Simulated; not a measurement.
# Rock-salt YN: LA phonon frequency at X by level of theory

No measured frequency is given here.

```json
[
 {"level (code)": "LDA", "value (cm⁻¹)": "220", "cell (Å³/atom)": "14.50"},
 {"level (code)": "PBE", "value (cm⁻¹)": "221", "cell (Å³/atom)": "14.76"},
 {"level (code)": "r²SCAN", "value (cm⁻¹)": "230", "cell (Å³/atom)": "14.67"},
 {"level (code)": "B3LYP (VWN-RPA form)", "value (cm⁻¹)": "220", "cell (Å³/atom)": "14.92"},
 {"level (code)": "HSE06", "value (cm⁻¹)": "230", "cell (Å³/atom)": "14.54"},
 {"level (code)": "LC-ωPBE", "value (cm⁻¹)": "…", "cell (Å³/atom)": "14.50"},
 {"level (code)": "PBE0", "value (cm⁻¹)": "230", "cell (Å³/atom)": "14.55"},
 {"level (code)": "r²SCAN0", "value (cm⁻¹)": "…", "cell (Å³/atom)": "14.54"},
 {"level (code)": "r²SCANh", "value (cm⁻¹)": "232", "cell (Å³/atom)": "14.62"},
 {"level (code)": "Hartree–Fock", "value (cm⁻¹)": "233", "cell (Å³/atom)": "15.27"}
]
```

Fill in the missing entries.


- LC-ωPBE, value (cm⁻¹): 238
- r²SCAN0, value (cm⁻¹): 235

Values are at the level's own relaxed cell; LDA at the measured cell. Cutoffs and k meshes differ between the levels. The program's density-functional and Hartree–Fock values are scalar-relativistic unless marked +SOC, with PAW data made under PBE.
